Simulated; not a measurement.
Rock-salt YN was calculated with PBE0 (plane waves, PAW).

Settings: plane-wave cutoff 520 eV, 10×10×10 k mesh, finite displacements, scalar-relativistic PAW data made under PBE.

Computed at the level's own relaxed cell.

Task: Give the computed zone-centre TO phonon frequency.

Result: 
- zone-centre TO phonon frequency: 202 cm⁻¹

Cost on a shared machine: very roughly 60 core-minutes.
